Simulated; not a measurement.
**One shape, several levels: singlet H2O**

We compute a comparison of 6 runs (B3LYP/3-21G, CAM-B3LYP/6-31G*, RPA@PBE/6-31G*, CCSDTQ/3-21G, CCSDTQ/6-31G*, CCSD/6-31G*) of singlet H2O. 

The results are computed with an electronic-structure code.

6 further runs of the same task are left out: 2 that didn't finish, 4 set aside as unsound or not needed.

**1. The system as given**

The species is H2O (3 atoms), meant as a singlet with charge 0. As SMILES of the parent species, `[OH2+]`. The coordinates come from a GFN2-xTB relaxation. That shape belongs to the parent species and isn't relaxed for this state.

Bond lengths: O1–H2 1.005 Å, O1–H3 1.005 Å. Angles: H2–O1–H3 120.7°.

**2. The energy at B3LYP/3-21G (run 1)**

Contents of run.yaml:

```yaml
crystal:
  periodic: [false, false, false]
  atoms:
    - symbol: O
      position_ang: [-0.257730, 0.170410, -0.119700]
    - symbol: H
      position_ang: [0.490020, 0.658280, 0.340630]
    - symbol: H
      position_ang: [-0.232290, -0.828700, -0.220940]
basis:
  gaussian:
    orbitals: 3-21G.json
hamiltonian:
  xc: {name: B3LYP}
accuracy: high
```

The basis set 3-21G is read from a file made from the Basis Set Exchange's data (not shown).

The run is started by

```
$ dft run run.yaml --threads 1 --pin off --max-ram 2610MiB --events-out events.jsonl --progress --plain --runs-dir runs
```

Output:

```text
Warning: RAYON_NUM_THREADS=1 ignored (pool sized by the plan → 1); use --threads N
Functional definition: B3LYP
  name "B3LYP"
  parameter a0 = 0.2
  parameter ax = 0.72
  parameter ac = 0.81
  exchange = (1 - a0 - ax)*slater_x + ax*b88_x + a0*exact_x
  correlation = (1 - ac)*vwn_rpa_c + ac*lyp_c
190 factors; integrals over basis functions are off by at most 7.9e-9 eV
mean field evaluation 1: about -2064.3527 eV, gradient 4.2e1 eV
mean field evaluation 2: about -2062.6020 eV, gradient 5.3e1 eV
mean field evaluation 4: about -2067.1505 eV, gradient 8.6e-1 eV
mean field evaluation 8: about -2067.1472 eV, gradient 4.6e-3 eV
mean field evaluation 16: about -2067.1472 eV, gradient 2.2e-8 eV
mean field -2067.14724834 eV, -75.9662602136 hartree, gradient 2.2e-8 eV, S^2 0.000000; 0 other end points of the search recorded, 0 dependent functions left out
reference -2067.14726493 eV, -75.9662608233 hartree; 5, 5 occupied and 8, 8 virtual orbitals, 190 factors
Total energy: -2067.14726493 eV, -75.9662608233 hartree
```

Wall time 0.34 s (1 thread of Arm Neoverse V2, shared host).

**3. The energy at CAM-B3LYP/6-31G(d) (spherical functions) (run 2)**

Contents of in.yaml:

```yaml
crystal:
  periodic: [false, false, false]
  atoms:
    - {symbol: O, position_ang: [-0.257730, 0.170410, -0.119700]}
    - {symbol: H, position_ang: [0.490020, 0.658280, 0.340630]}
    - {symbol: H, position_ang: [-0.232290, -0.828700, -0.220940]}
basis:
  gaussian:
    orbitals: 6-31G_st_-spherical.json
hamiltonian:
  xc: {name: CAM-B3LYP}
accuracy: high
```

The basis set 6-31G* is read from a file made from the Basis Set Exchange's data (not shown).

The run is started by

```
$ dft run in.yaml --threads 1 --pin off --max-ram 2610MiB --events-out events.jsonl --progress --plain --runs-dir runs
```

Output:

```text
Warning: RAYON_NUM_THREADS=1 ignored (pool sized by the plan → 1); use --threads N
Functional definition: CAM-B3LYP
  name "CAM-B3LYP"
  parameter alpha = 0.19
  parameter beta = 0.46
  parameter omega = 0.33/bohr
  parameter ac = 0.81
  exchange = (1 - alpha - beta)*b88_x + beta*b88_x_sr(omega) + alpha*exact_x + beta*exact_x_lr(omega)
  correlation = (1 - ac)*vwn5_c + ac*lyp_c
303 factors; integrals over basis functions are off by at most 3.5e-9 eV
125 factors; integrals over basis functions are off by at most 1.3e-9 eV
mean field evaluation 1: about -2075.0527 eV, gradient 4.2e1 eV
mean field evaluation 2: about -2074.2109 eV, gradient 4.8e1 eV
mean field evaluation 4: about -2078.0874 eV, gradient 8.4e-1 eV
mean field evaluation 8: about -2078.0874 eV, gradient 3.2e-3 eV
mean field evaluation 16: about -2078.0874 eV, gradient 4.1e-8 eV
mean field -2078.08744480 eV, -76.3683050183 hartree, gradient 4.1e-8 eV, S^2 0.000000; 0 other end points of the search recorded, 0 dependent functions left out
reference -2078.08745431 eV, -76.3683053677 hartree; 5, 5 occupied and 13, 13 virtual orbitals, 303 factors
Total energy: -2078.08745431 eV, -76.3683053677 hartree
```

Run time: 0.46 s. Hardware: 1 thread of Arm Neoverse V2, shared host.

**4. A single-point energy at RPA@PBE/6-31G(d) (spherical functions) (run 3)**

Contents of input.yaml:

```yaml
crystal:
  periodic: [false, false, false]
  atoms:
    - {symbol: O, position_ang: [-0.257730, 0.170410, -0.119700]}
    - {symbol: H, position_ang: [0.490020, 0.658280, 0.340630]}
    - {symbol: H, position_ang: [-0.232290, -0.828700, -0.220940]}
basis:
  gaussian:
    orbitals: 6-31G_st_-spherical.json
hamiltonian:
  xc: {name: PBE}
correlation:
  method: rpa
  frozen_orbitals: {H: 0, O: 1}
accuracy: high
```

The basis set 6-31G* is read from a file made from the Basis Set Exchange's data (not shown).

The run is started by

```
$ dft run input.yaml --threads 1 --pin off --max-ram 2610MiB --events-out events.jsonl --progress --plain --runs-dir runs
```

Output:

```text
Warning: RAYON_NUM_THREADS=1 ignored (pool sized by the plan → 1); use --threads N
Functional definition: PBE
  name "PBE"
  parameter kappa = 0.804
  parameter beta = 0.06672455060314922
  exchange = pbe_x(kappa = kappa, mu = beta*pi^2/3)
  correlation = pbe_c(beta = beta)
303 factors; integrals over basis functions are off by at most 3.5e-9 eV
mean field evaluation 1: about -2072.1277 eV, gradient 5.1e1 eV
mean field evaluation 2: about -2072.1235 eV, gradient 5.1e1 eV
mean field evaluation 4: about -2076.5027 eV, gradient 3.2e0 eV
mean field evaluation 8: about -2076.5238 eV, gradient 5.2e-2 eV
mean field evaluation 16: about -2076.5238 eV, gradient 1.4e-8 eV
mean field -2076.52379229 eV, -76.3108418484 hartree, gradient 2.0e-8 eV, S^2 0.000000; 0 other end points of the search recorded, 0 dependent functions left out
1 core orbitals not correlated: weight in the atoms' cores, before any rotation towards them, 1.000 or more for the frozen orbitals, at most 0.000 for the correlated occupied ones
reference -2067.83396478 eV, -75.9914965776 hartree; 4, 4 occupied and 13, 13 virtual orbitals, 303 factors
Total energy: -2075.47065004 eV, -76.2721395843 hartree
```

Run time: 0.5 s. Hardware: 1 thread of Arm Neoverse V2, shared host.

Runs 4 to 5 aren't shown in full; the table further down has their settings and results.

**5. The energy at CCSD/6-31G(d) (spherical functions) (run 6)**

in.yaml, as its differences from that of step 3:

```diff
@@ -9,4 +9,7 @@
     orbitals: 6-31G_st_-spherical.json
-hamiltonian:
-  xc: {name: CAM-B3LYP}
+correlation:
+  method: ccsd
+  frozen_orbitals: {H: 0, O: 1}
 accuracy: high
+scf:
+  omitted_lower_state_checks: [cluster_reference, increment]
```

The basis set 6-31G* is read from a file made from the Basis Set Exchange's data (not shown).

The run is started by

```
$ dft run in.yaml --threads 1 --pin off --max-ram 2610MiB --events-out events.jsonl --progress --plain --runs-dir runs
```

Output, shortened:

```text
Warning: RAYON_NUM_THREADS=1 ignored (pool sized by the plan → 1); use --threads N
Functional definition: HF
  name "HF"
[...]
303 factors; integrals over basis functions are off by at most 3.5e-9 eV
[...]
mean field -2067.95044574 eV, -75.9957771739 hartree, gradient 7.8e-9 eV, S^2 0.000000; 0 other end points of the search recorded, 0 dependent functions left out
1 core orbitals not correlated: weight in the atoms' cores, before any rotation towards them, 1.000 or more for the frozen orbitals, at most 0.000 for the correlated occupied ones
reference -2067.95044574 eV, -75.9957771739 hartree; 4, 4 occupied and 13, 13 virtual orbitals, 303 factors
second order -5.11785707 eV of doubles, -0.00000000 eV of singles
cycle   1  -5.24518821 eV  change   -1.3e-1 eV  update   3.5e-2
[...]
cycle  18  -5.37306910 eV  change  -2.4e-10 eV  update  3.9e-10
Total energy: -2073.32351485 eV, -76.1932338215 hartree
Checks for a lower state left out: cluster_reference, increment
```

Run time: 0.14 s. Hardware: 1 thread of Arm Neoverse V2, shared host.

**6. Overview of the runs**

```
run                                   level  frozen core orbitals  energy (Eh)  wall time
  1                             B3LYP/3-21G                     –   -75.966261     0.34 s
  2  CAM-B3LYP/6-31G* (spherical functions)                     –   -76.368305     0.46 s
  3    RPA@PBE/6-31G* (spherical functions)                     1   -76.272140      0.5 s
  4                            CCSDTQ/3-21G                     1   -75.709805      1.6 s
  5     CCSDTQ/6-31G* (spherical functions)                     1   -76.195840      4.8 s
  6       CCSD/6-31G* (spherical functions)                     1   -76.193234     0.14 s
```

**7. Outcome**

| quantity | value |
| --- | --- |
| run 6: total energy | -76.19323 Eh |
| run 6: correlation energy (1 core orbital frozen) | -197.5 mEh |
| run 6: T1 diagnostic | 0.006 |

**Reading.** Totals of different functionals can't be ranked against each other. All runs together took 7.8 s, the longest 4.8 s.
